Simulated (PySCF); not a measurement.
An unknown gives this computed stick spectrum. The calculation used TDDFT CAM-B3LYP/def2-SVPD, vertical, gas phase, core orbitals frozen in the response (PySCF). Geometries: GFN2-xTB, one conformer each.

```json
{"state": "S1", "E (eV)": "6.14", "f": "0.0060", "main configurations (H = HOMO, L = LUMO)": "H-1→L (98%)"}
{"state": "S2", "E (eV)": "7.16", "f": "0.0007", "main configurations (H = HOMO, L = LUMO)": "H-2→L (87%), H-1→L+2 (11%)"}
{"state": "S3", "E (eV)": "7.21", "f": "0.121", "main configurations (H = HOMO, L = LUMO)": "H→L (95%)"}
{"state": "S4", "E (eV)": "7.80", "f": "0.0095", "main configurations (H = HOMO, L = LUMO)": "H-3→L (70%), H→L+2 (27%)"}
{"state": "S5", "E (eV)": "7.94", "f": "0.0040", "main configurations (H = HOMO, L = LUMO)": "H-1→L+2 (86%), H-2→L (11%)"}
{"state": "S6", "E (eV)": "8.60", "f": "0.0002", "main configurations (H = HOMO, L = LUMO)": "H→L+1 (90%)"}
{"state": "S7", "E (eV)": "8.85", "f": "0.032", "main configurations (H = HOMO, L = LUMO)": "H-1→L+1 (87%)"}
{"state": "S8", "E (eV)": "9.09", "f": "0.257", "main configurations (H = HOMO, L = LUMO)": "H→L+2 (60%), H-3→L (20%)"}
```

Orbital energies (eV): HOMO-3 -11.55, HOMO-2 -11.48, HOMO-1 -10.47, HOMO -10.28, LUMO 0.09, LUMO+1 1.41, LUMO+2 1.86.

Problem. Which structure fits?
A. `c1ncon1`
B. `C1=NN=CO1`
C. `COCC#P`

Solution. A. Its S1, at 6.14 eV, is the highest among the candidates; the nearest of the others has S1 at 5.79 eV. S1 is HOMO-1→LUMO (98%). Löwdin shares by element: HOMO nitrogen 51%, carbon 38%; LUMO nitrogen 34%, carbon 26% or more, oxygen 19% (atoms not listed hold the other 20%). At the same level the other candidates give, for their lowest levels:
- `c1nnco1`: 5.79 eV (f 0.000); 6.81 eV (f 0.015); 7.03 eV (f 0.152); 7.52 eV (f 0.000); 7.97 eV (f 0.021); T1 4.73 eV; HOMO -9.64, LUMO 0.38 eV
- `COCC#P`: 4.08 eV (f 0.000); 4.59 eV (f 0.000); 4.74 eV (f 0.000); 5.83 eV (f 0.003); 6.30 eV (f 0.005); T1 3.26 eV; HOMO -8.88, LUMO -0.36 eV
Triplets come from the Tamm–Dancoff approximation.

Cost: 3 timed runs behind this (TDDFT CAM-B3LYP/def2-SVPD; inputs of 7 to 10 atoms) took 5.8 to 14 s of wall time each, on one thread of Arm Neoverse V2 (where recorded). Some hosts were shared, so the times are rough.
